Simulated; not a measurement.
The input, for the program:

```yaml
crystal:
  periodic: [false, false, false]
  atoms:
    - {symbol: C, position_ang: [0.000000, -0.310298, 1.646633]}
    - {symbol: O, position_ang: [0.000000, 0.351816, 0.544141]}
    - {symbol: Si, position_ang: [0.000000, -0.073198, -1.108628]}
    - {symbol: H, position_ang: [0.000000, 0.152652, 2.632314]}
basis:
  gaussian: {orbitals: 6-31G, fitting: {mean_field: def2-universal-jkfit}}
magnetization: {spin_polarized: true, initial_magnetization: 5}
hamiltonian: {pseudopotentials: {relativity: none}}
correlation: {method: bccd, electrons: outside_noble_gas, diis_vectors: 1}
```

```sh
$ dft run in.yaml --threads 1 --pin off --events-out ev --progress --plain --max-ram 2393MiB
```

Log:

```
298 factors; integrals over basis functions are off by at most 4.2e-2 eV
mean field evaluation 1: about -10934.9610 eV, gradient 1.2e1 eV
mean field evaluation 2: about -10936.6004 eV, gradient 4.6e0 eV
mean field evaluation 4: about -10937.1056 eV, gradient 1.3e0 eV
mean field evaluation 8: about -10937.1481 eV, gradient 1.5e-6 eV
mean field evaluation 16: about -10934.2234 eV, gradient 2.6e0 eV
mean field evaluation 32: about -10936.6601 eV, gradient 7.0e0 eV
mean field evaluation 64: about -10929.7996 eV, gradient 7.6e0 eV
mean field evaluation 96: about -10933.6963 eV, gradient 8.2e-3 eV
mean field evaluation 128: about -10937.1477 eV, gradient 1.7e-1 eV
mean field evaluation 160: about -10933.2561 eV, gradient 1.2e0 eV
mean field evaluation 192: about -10934.3130 eV, gradient 8.9e-3 eV
mean field -10937.14813788 eV, -401.9327806018 hartree, gradient 1.5e-6 eV, S^2 8.764499; 6 other end points of the search recorded, 0 dependent functions left out
determinant -10937.14813788 eV, -401.9327806018 hartree, with singles and doubles -10942.46100799 eV, -402.1280249773 hartree
determinant -10934.31298460 eV, -401.8285906404 hartree, with singles and doubles -10938.82754763 eV, -401.9944977720 hartree
determinant -10933.69626492 eV, -401.8059266103 hartree, with singles and doubles -10939.68008920 eV, -402.0258280965 hartree
7 core orbitals not correlated: weight in the atoms' cores, before any rotation towards them, 1.000 or more for the frozen orbitals, at most 0.000 for the correlated occupied ones
reference -10937.14813788 eV, -401.9327806018 hartree; 10, 5 occupied and 16, 21 virtual orbitals, 298 factors
second order -4.91042462 eV of doubles, -0.00000000 eV of singles
cycle   1  -5.29182434 eV  change    2.1e-2 eV  update   1.1e-2
cycle   2  -5.28984655 eV  change    2.0e-3 eV  update   3.7e-3
cycle   3  -5.29015663 eV  change   -3.1e-4 eV  update   8.8e-4
cycle   4  -5.28951280 eV  change    6.4e-4 eV  update   4.8e-4
cycle   5  -5.28967231 eV  change   -1.6e-4 eV  update   2.7e-4
cycle   6  -5.28955219 eV  change    1.2e-4 eV  update   1.5e-4
cycle   7  -5.28964165 eV  change   -8.9e-5 eV  update   8.8e-5
cycle   8  -5.28961557 eV  change    2.6e-5 eV  update   6.9e-5
cycle   9  -5.28965471 eV  change   -3.9e-5 eV  update   4.5e-5
cycle  10  -5.28963059 eV  change    2.4e-5 eV  update   3.0e-5
cycle  11  -5.28964713 eV  change   -1.7e-5 eV  update   1.7e-5
Total energy: -10942.43778501 eV, -402.1271715484 hartree
```

Ran on 1 thread of Arm Neoverse V1, shared host: 1.9 s wall, 0.08 GiB peak host memory.
